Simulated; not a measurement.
# CH₆AlF (built from SMILES C.[F][AlH2]): a barrier at many levels of theory

Aim: the barrier and energy of one elementary step (Al1–C6 formed, F2–H5 formed, Al1–F2 loosened, H5–C6 broken) from LDA up to coupled cluster, on fixed structures, to see where each rung fails.

Method: single points in def2-TZVPP on PBE0-D4/def2-TZVP structures; program: unnamed code, Gaussian basis.

Levels: SPW92, PBE-D4, BLYP-D4, r2SCAN-D4, B97M-V, PBE0-D4, B3LYP-D4, r2SCAN0-D4, BHLYP-D4, CAM-B3LYP-D4, wB97X-V, wB97M-V, B2PLYP, PBE-QIDH, RPA on PBE, Hartree-Fock, MP2, CCSD, CCSD(T). The reference is CCSD(T) at the basis limit, from triple and quadruple zeta. Zero-point energies come from PBE0-D4 vibrations.

Correlated methods freeze the cores. B3LYP uses VWN-RPA correlation. B2PLYP carries no dispersion term here.

23 further runs of the same task are left out: 23 set aside as unsound or not needed.

## (1) Start, saddle and end, as given

Charge 0, multiplicity 1. The folders r, ts and p hold the start, the saddle and the end; their coordinates stand in the first inputs.

| pair | r (Å) | ts (Å) | p (Å) |
| --- | --- | --- | --- |
| Al1–C6 | 2.776 | 2.058 | 1.975 |
| F2–H5 | 2.453 | 1.035 | 0.931 |
| Al1–F2 | 1.658 | 1.962 | 2.134 |
| H5–C6 | 1.095 | 1.635 | 2.501 |

## (2) wB97M-V/def2-TZVPP

Input file r/in.yaml:

```yaml
crystal:
  periodic: [false, false, false]
  atoms:
    - {symbol: Al, position_ang: [-0.995688, -1.132287, 0.168159]}
    - {symbol: F, position_ang: [-2.204669, -0.293856, -0.595346]}
    - {symbol: H, position_ang: [-0.087462, -2.058216, -0.728405]}
    - {symbol: H, position_ang: [-1.023434, -1.138202, 1.745880]}
    - {symbol: H, position_ang: [-0.110219, 0.981863, -0.629188]}
    - {symbol: C, position_ang: [0.859258, 0.912749, -0.124535]}
    - {symbol: H, position_ang: [1.125469, 1.917428, 0.202527]}
    - {symbol: H, position_ang: [0.832361, 0.286801, 0.775749]}
    - {symbol: H, position_ang: [1.604283, 0.523721, -0.814941]}
basis:
  gaussian: {orbitals: def2-TZVPP}
hamiltonian: {xc: {name: wB97M-V}}
```

Input file ts/in.yaml:

```yaml
crystal:
  periodic: [false, false, false]
  atoms:
    - {symbol: Al, position_ang: [-0.479577, -0.994988, 0.164383]}
    - {symbol: F, position_ang: [-1.659807, 0.331422, -0.670766]}
    - {symbol: H, position_ang: [-0.206515, -2.125781, -0.908326]}
    - {symbol: H, position_ang: [-1.058356, -1.299612, 1.605285]}
    - {symbol: H, position_ang: [-0.738023, 0.770505, -0.502318]}
    - {symbol: C, position_ang: [0.788869, 0.622997, 0.062025]}
    - {symbol: H, position_ang: [0.607178, 1.639512, -0.326852]}
    - {symbol: H, position_ang: [1.102792, 0.789311, 1.096169]}
    - {symbol: H, position_ang: [1.643341, 0.266633, -0.519697]}
basis:
  gaussian: {orbitals: def2-TZVPP}
hamiltonian: {xc: {name: wB97M-V}}
```

Input file p/in.yaml:

```yaml
crystal:
  periodic: [false, false, false]
  atoms:
    - {symbol: Al, position_ang: [-0.358290, -0.933299, 0.311057]}
    - {symbol: F, position_ang: [-1.663625, 0.142947, -0.988986]}
    - {symbol: H, position_ang: [-0.115128, -2.216616, -0.596370]}
    - {symbol: H, position_ang: [-1.307763, -1.031412, 1.583211]}
    - {symbol: H, position_ang: [-1.156983, 0.911975, -1.128657]}
    - {symbol: C, position_ang: [0.929921, 0.559429, 0.204726]}
    - {symbol: H, position_ang: [0.545405, 1.507217, 0.599644]}
    - {symbol: H, position_ang: [1.806032, 0.321771, 0.819315]}
    - {symbol: H, position_ang: [1.320332, 0.737989, -0.804036]}
basis:
  gaussian: {orbitals: def2-TZVPP}
hamiltonian: {xc: {name: wB97M-V}}
```

The command line of these runs was not kept.

Further steps of the session: CCSD(T)/def2-TZVPP; MP2/def2-QZVPP; Vibrations of the start structure; Vibrations of the end structure.

What does the calculation give? Wanted: barrier, CCSD(T)/CBS; reverse barrier, CCSD(T)/CBS; step energy, CCSD(T)/CBS; barrier with zero-point energy; step energy with zero-point energy; imaginary mode at the saddle; largest T1 diagnostic.

**Answer**, as computed:

| quantity | value |
| --- | --- |
| barrier, CCSD(T)/CBS | 189.8 kJ/mol |
| reverse barrier, CCSD(T)/CBS | 17.7 kJ/mol |
| step energy, CCSD(T)/CBS | +172.1 kJ/mol |
| barrier with zero-point energy | 181.6 kJ/mol |
| step energy with zero-point energy | +167.2 kJ/mol |
| imaginary mode at the saddle | 434i cm⁻¹ |
| largest T1 diagnostic | 0.011 |

The functionals run from B3LYP-D4, off by -0.9 kJ/mol, to SPW92, off by -52.3 kJ/mol, against CCSD(T)/CBS. Mean unsigned error by rung: LDA 52.3, GGA 16.1, meta-GGA 8.1, hybrid 9.9, range-separated hybrid 4.6, double hybrid 5.1 kJ/mol. PBE-D4 gives a barrier 26.4 kJ/mol too low, outside chemical accuracy (1 kcal/mol, 4.2 kJ/mol). The barrier rises with the share of exact exchange, from BLYP-D4 through B3LYP-D4 to BHLYP-D4 (-5.8, -0.9, +11.2 kJ/mol). Hartree-Fock, with no correlation, is off by +43.1 kJ/mol. Zero-point motion lowers the barrier by 8.2 kJ/mol.

Run times: 135 of the runs behind this (inputs of 2 to 9 atoms) took 0.15 s to 4.2 min of wall time each (median 1.7 s), on 2 threads (processor not recorded). For example: PBE-D4/def2-TZVPP (7 runs, 2 to 9 atoms), 0.15 to 2 s each; PBE0-D4/def2-TZVPP (7 runs, 2 to 9 atoms), 0.15 to 3 s each; r2SCAN-D4/def2-TZVPP (7 runs, 2 to 9 atoms), 0.3 to 3.1 s each; wB97M-V/def2-TZVPP (7 runs, 2 to 9 atoms), 0.3 to 6.5 s each; CCSD(T)/def2-QZVPP (4 runs, 2 to 7 atoms), 0.81 s to 4.2 min each; PBE0-D4/def2-TZVP (2 runs, 9 atoms), 54 to 72 s each. This isn't a like-for-like benchmark. The program was a development build.
